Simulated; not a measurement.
## Molecular dynamics of C2H7B

Input:

```yaml
crystal:
  periodic: [false, false, false]
  atoms:
    - { symbol: B, position_ang: [0.370067, 0.422536, -0.646358] }
    - { symbol: C, position_ang: [0.752336, 0.073707, 1.343375] }
    - { symbol: H, position_ang: [-0.118829, 0.544294, 1.779575] }
    - { symbol: H, position_ang: [0.673699, -1.005635, 1.355179] }
    - { symbol: H, position_ang: [1.641202, 0.380212, 1.884149] }
    - { symbol: H, position_ang: [1.28346, 0.618219, 0.193473] }
    - { symbol: C, position_ang: [-1.086838, -0.165555, -0.690229] }
    - { symbol: H, position_ang: [-1.184093, -1.143929, -0.224065] }
    - { symbol: H, position_ang: [-1.753398, 0.510274, -0.152254] }
    - { symbol: H, position_ang: [-1.453706, -0.234121, -1.708244] }
basis:
  gaussian: { orbitals: "6-31G*" }
hamiltonian:
  xc: hf
md:
  timestep: 0.5
  n_steps: 200
  ensemble: nve
  temperature: 100.0
  initial_velocities: maxwell_boltzmann
  seed: 7907
```

Command:

```bash
$ dft run input.yaml --threads 1 --pin off --max-ram 2048MiB --backend cpu --events-out ev --progress --plain --runs-dir out
```

It starts at the highest image of a converged band. Of that band: A structure lower than the last end lies on the path between it and the top, so the climb from that side starts below the end, which may itself be a saddle point or a shallow side well. Neighbouring images differ by up to 5.0 eV, so the band resolves the path poorly. A vibrational analysis at the climbing image gives one clearly imaginary mode, 1605i cm⁻¹: a first-order saddle point.

Output, in part (one step line in 7, the closing report, with atoms numbered from 0):

```
md step     0: t =     0.00 fs  T =   100.0 K  F+E_penalty+E_count = -2838.36280180 eV  E_kin = 0.103408 eV  conserved = -2838.25939381 eV  (31 SCF iters)
md step     7: t =     3.50 fs  T =    42.1 K  F+E_penalty+E_count = -2838.30228669 eV  E_kin = 0.043559 eV  conserved = -2838.25872779 eV  (27 SCF iters)
md step    14: t =     7.00 fs  T =    33.1 K  F+E_penalty+E_count = -2838.29270281 eV  E_kin = 0.034199 eV  conserved = -2838.25850402 eV  (26 SCF iters)
md step    21: t =    10.50 fs  T =   178.8 K  F+E_penalty+E_count = -2838.44386430 eV  E_kin = 0.184863 eV  conserved = -2838.25900115 eV  (25 SCF iters)
md step    28: t =    14.00 fs  T =   382.7 K  F+E_penalty+E_count = -2838.65610915 eV  E_kin = 0.395738 eV  conserved = -2838.26037091 eV  (24 SCF iters)
md step    35: t =    17.50 fs  T =   513.0 K  F+E_penalty+E_count = -2838.78947822 eV  E_kin = 0.530455 eV  conserved = -2838.25902346 eV  (24 SCF iters)
md step    42: t =    21.00 fs  T =   842.7 K  F+E_penalty+E_count = -2839.13048531 eV  E_kin = 0.871390 eV  conserved = -2838.25909547 eV  (24 SCF iters)
md step    49: t =    24.50 fs  T =  1216.3 K  F+E_penalty+E_count = -2839.51869998 eV  E_kin = 1.257779 eV  conserved = -2838.26092084 eV  (23 SCF iters)
md step    56: t =    28.00 fs  T =  1276.9 K  F+E_penalty+E_count = -2839.57880106 eV  E_kin = 1.320395 eV  conserved = -2838.25840599 eV  (24 SCF iters)
md step    63: t =    31.50 fs  T =  1446.5 K  F+E_penalty+E_count = -2839.75446659 eV  E_kin = 1.495788 eV  conserved = -2838.25867903 eV  (23 SCF iters)
md step    70: t =    35.00 fs  T =  1728.2 K  F+E_penalty+E_count = -2840.04842983 eV  E_kin = 1.787056 eV  conserved = -2838.26137394 eV  (23 SCF iters)
md step    77: t =    38.50 fs  T =  1662.3 K  F+E_penalty+E_count = -2839.97830282 eV  E_kin = 1.719000 eV  conserved = -2838.25930331 eV  (22 SCF iters)
md step    84: t =    42.00 fs  T =  1637.5 K  F+E_penalty+E_count = -2839.95194268 eV  E_kin = 1.693342 eV  conserved = -2838.25860062 eV  (23 SCF iters)
md step    91: t =    45.50 fs  T =  1792.7 K  F+E_penalty+E_count = -2840.11499729 eV  E_kin = 1.853840 eV  conserved = -2838.26115714 eV  (22 SCF iters)
md step    98: t =    49.00 fs  T =  1703.3 K  F+E_penalty+E_count = -2840.02126942 eV  E_kin = 1.761364 eV  conserved = -2838.25990560 eV  (26 SCF iters)
md step   105: t =    52.50 fs  T =  1590.6 K  F+E_penalty+E_count = -2839.90314098 eV  E_kin = 1.644793 eV  conserved = -2838.25834748 eV  (23 SCF iters)
md step   112: t =    56.00 fs  T =  1773.3 K  F+E_penalty+E_count = -2840.09491431 eV  E_kin = 1.833689 eV  conserved = -2838.26122570 eV  (23 SCF iters)
md step   119: t =    59.50 fs  T =  1776.9 K  F+E_penalty+E_count = -2840.09803254 eV  E_kin = 1.837424 eV  conserved = -2838.26060841 eV  (23 SCF iters)
md step   126: t =    63.00 fs  T =  1681.5 K  F+E_penalty+E_count = -2839.99742988 eV  E_kin = 1.738827 eV  conserved = -2838.25860284 eV  (22 SCF iters)
md step   133: t =    66.50 fs  T =  1819.4 K  F+E_penalty+E_count = -2840.14231637 eV  E_kin = 1.881369 eV  conserved = -2838.26094735 eV  (22 SCF iters)
md step   140: t =    70.00 fs  T =  1825.3 K  F+E_penalty+E_count = -2840.14846960 eV  E_kin = 1.887470 eV  conserved = -2838.26099968 eV  (23 SCF iters)
md step   147: t =    73.50 fs  T =  1647.5 K  F+E_penalty+E_count = -2839.96224752 eV  E_kin = 1.703650 eV  conserved = -2838.25859750 eV  (23 SCF iters)
md step   154: t =    77.00 fs  T =  1744.5 K  F+E_penalty+E_count = -2840.06458546 eV  E_kin = 1.803993 eV  conserved = -2838.26059253 eV  (23 SCF iters)
md step   161: t =    80.50 fs  T =  1787.5 K  F+E_penalty+E_count = -2840.10925316 eV  E_kin = 1.848455 eV  conserved = -2838.26079827 eV  (23 SCF iters)
md step   168: t =    84.00 fs  T =  1707.0 K  F+E_penalty+E_count = -2840.02421748 eV  E_kin = 1.765164 eV  conserved = -2838.25905336 eV  (25 SCF iters)
md step   175: t =    87.50 fs  T =  1778.0 K  F+E_penalty+E_count = -2840.09865993 eV  E_kin = 1.838549 eV  conserved = -2838.26011062 eV  (23 SCF iters)
md step   182: t =    91.00 fs  T =  1838.5 K  F+E_penalty+E_count = -2840.16187320 eV  E_kin = 1.901144 eV  conserved = -2838.26072950 eV  (22 SCF iters)
md step   189: t =    94.50 fs  T =  1740.6 K  F+E_penalty+E_count = -2840.05919164 eV  E_kin = 1.799910 eV  conserved = -2838.25928147 eV  (23 SCF iters)
md step   196: t =    98.00 fs  T =  1741.4 K  F+E_penalty+E_count = -2840.06052789 eV  E_kin = 1.800782 eV  conserved = -2838.25974551 eV  (23 SCF iters)
md step   200: t =   100.00 fs  T =  1727.1 K  F+E_penalty+E_count = -2840.04556470 eV  E_kin = 1.785913 eV  conserved = -2838.25965165 eV  (25 SCF iters)
Total energy: -2840.04556470 eV, -104.3697494506 hartree
Atom 0 at    -1.027420     0.465205    -2.985895 Å, force    -0.339143    -0.119366     0.689432 eV/Å
Atom 1 at     1.484523    -0.155830     3.556727 Å, force    -2.354319    -0.331097    -1.762502 eV/Å
Atom 2 at     1.314161     0.822934     3.137870 Å, force     0.379990     0.360656     0.200069 eV/Å
Atom 3 at     1.671280    -0.834724     2.735246 Å, force     0.498935    -0.106865     0.080174 eV/Å
Atom 4 at     0.552448    -0.475399     3.985815 Å, force    -0.516947    -0.079557     0.173166 eV/Å
Atom 5 at     2.175041    -0.204572     4.316931 Å, force     1.992009     0.157000     1.308649 eV/Å
Atom 6 at    -0.916439     0.064840    -1.449909 Å, force     0.028216    -0.035743    -0.562292 eV/Å
Atom 7 at    -0.176264    -0.738407    -1.495521 Å, force    -0.041211    -0.190847     0.285139 eV/Å
Atom 8 at    -0.436500     0.887563    -0.933753 Å, force     0.121736     0.260507     0.173881 eV/Å
Atom 9 at    -1.779815    -0.255890    -0.850586 Å, force     0.230734     0.085312    -0.585714 eV/Å
Dipole moment:     0.007215    -0.120008     0.467633 e Å
```

All steps were run. The conserved energy stayed within 0.27 meV per atom of its start (net change -0.026 meV per atom), so the integration is sound. The system heated up, since it started high on the potential surface and ran downhill. A run of 0.1 ps of so small a system gives no equilibrium averages. The orbitals stay closed-shell, which can raise the energy where a bond breaks towards radicals; this wasn't checked here.

The step under study would form C2–H6 and break B1–C2, B1–H6. These pairs go: C2–H6 1.38 → 1.03 Å, B1–C2 2.06 → 7.04 Å, B1–H6 1.26 → 8.00 Å. In the last frame they stand as after the step (other bonds may differ from the relaxed reactants and products). It ends as CH3B + CH4. Pairs count as bonded within 1.25 times the sum of covalent radii (0.12 Å more for H–H).

Last frame:

```xyz
10
Properties=species:S:1:pos:R:3
B -1.027 0.465 -2.986
C 1.484 -0.156 3.557
H 1.314 0.823 3.138
H 1.671 -0.835 2.735
H 0.552 -0.475 3.986
H 2.175 -0.205 4.317
C -0.916 0.065 -1.450
H -0.176 -0.738 -1.496
H -0.436 0.888 -0.934
H -1.780 -0.256 -0.851
```

The run took 85 s on 1 thread of Intel(R) Xeon(R) 6975P-C (Granite Rapids) (shared host), peak memory 0.11 GiB.
